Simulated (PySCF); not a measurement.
# Computed data sheet: `C[C@H](N)CF`

C₃H₈FN.
Geometry (PBE0-D3(BJ)/def2-SVP, Å), atoms numbered from 1 in this order:
```
atom  x, y, z in Å
C1    -1.102   -0.764   -0.072
C2     0.196   -0.117    0.410
N3     0.038    1.205    0.988
C4     1.212   -0.020   -0.710
F5     0.720    0.793   -1.711
H6    -1.839   -0.813    0.745
H7    -0.939   -1.790   -0.439
H8    -1.538   -0.174   -0.894
H9     0.653   -0.770    1.177
H10   -0.673    1.193    1.716
H11   -0.297    1.841    0.265
H12    2.145    0.427   -0.332
H13    1.425   -1.012   -1.143
```

Structural features include: amine and C–F bond.

**PBE0-D3(BJ)/def2-SVP geometry optimisation, gas phase (PySCF)**

```yaml
Point_group: C1
Rotational_constants_A_B_C: 6.539, 4.117, 3.300 GHz
```

From PBE0/def2-SVPD ground state, ΔSCF and vertical TDDFT (core frozen in the response) (PySCF):

```yaml
Dipole_moment: 1.83 D
HOMO_energy: -7.12 eV
LUMO_energy: 0.58 eV
HOMO–LUMO_gap: 7.70 eV
Lowest_singlet_excitation: 6.42 eV (193 nm, f = 0.036)
Strongest_line_among_the_10_lowest_singlet_transitions: S10 at 9.29 eV (133 nm, f = 0.099)
Lowest_triplet_excitation_Tamm–Dancoff: 6.17 eV
Static_isotropic_polarisability: 49.0 au
Vertical_ionisation_energy: 9.49 eV
Electronic_spatial_extent_⟨r²⟩_about_the_centre_of_nuclear_charge: 444 bohr²
```

**PBE0/pcSseg-1 ground state and GIAO shieldings, non-relativistic (PySCF)**

```yaml
Lowest_Hirshfeld_atomic_charge: -0.24 e on N3
Highest_Hirshfeld_atomic_charge: +0.11 e on H10
13C_chemical_shifts_computed_TMS_as_zero_by_class: 89.4 (C4), 49.5 (C2), 24.0 (C1) ppm
1H_chemical_shifts_computed_TMS_as_zero_by_class: 4.67 (H12), 4.27 (H13), 2.44 (H9), 1.16 (H6/H7/H8), 0.57 (H10/H11) ppm
Isotropic_shieldings_of_nuclei_other_than_C_and_H_by_class: 216 (N3), 443 (F5) ppm
Mayer_bond_orders_between_heavy_atoms: C1–C2 1.01, C2–N3 1.01, C2–C4 1.01, C4–F5 0.88
```

**B3LYP/pcJ-1 indirect spin-spin coupling, non-relativistic, gas phase; spin–dipole term left out for some pairs (PySCF)**

```yaml
Largest_of_the_computed_one-bond_spin–spin_couplings_means_over_like_bonds: 19F–13C -230.6 (F5–C4), 13C–1H +158.5 (C4–H12), 13C–1H +152.3 (C4–H13), 13C–1H +136.6 (C2–H9), 13C–1H +132.2 (C1–H6 and 2 like it), 15N–1H -65.3 (N3–H10 and 1 like it), 13C–13C +41.4 (C2–C4), 13C–13C +35.2 (C1–C2) Hz
```

**delta-SCF UKS SCAN, pcX-2 on the ionised atom, pcseg-1 elsewhere, spin-free X2C (PySCF)**

```yaml
Core_binding_energies: C1s 290.7 (C1), C1s 291.7 (C2), C1s 292.9 (C4), N1s 405.0 (N3), F1s 692.4 (F5) eV
```

Monoisotopic mass from the formula: 77.0641 u.

The ΔSCF ionisation energy exceeds −ε(HOMO) by 2.37 eV with PBE0. The dipole equals about 6.1 × 10⁻³⁰ C·m (1 D = 3.33564 × 10⁻³⁰ C·m). The rotational constants make it an asymmetric top with κ = (2B − A − C)/(A − C) = -0.50, nearer the prolate limit (−1). S1 lies 1.28 eV below the HOMO–LUMO gap; its leading configuration is HOMO→LUMO, weight 0.94. No computed singlet falls in the visible range (750 to 380 nm, 1.65 to 3.26 eV); S1 lies 3.16 eV above its blue end. The vertical singlet–triplet gap S1 − T1 is 0.25 eV (TDDFT singlet less Tamm–Dancoff triplet; S1: HOMO→LUMO, weight 0.94; T1: HOMO→LUMO, weight 0.87).

 NMR classes are plain means over equivalent atoms (diastereotopic ones count apart unless rotation or inversion swaps them), as if these changed places fast; in this geometry the members of some classes differ.

One conformer stands for the species.

One-bond C–F couplings are unscaled; at this level they come out some 30 % too large in size.

Time and hardware: 5 timed runs behind this (inputs of 13 atoms) took 12 to 36 s of wall time each (median 31 s), on one thread of Arm Neoverse V1. For example: PBE0/pcSseg-1 NMR shielding, 12 s; PBE0-D3(BJ)/def2-SVP geometry optimisation, 30 s; TDDFT PBE0/def2-SVPD, 31 s; B3LYP/pcJ-1 indirect spin-spin coupling, 36 s. This isn't a like-for-like benchmark. The hosts were shared with other jobs.
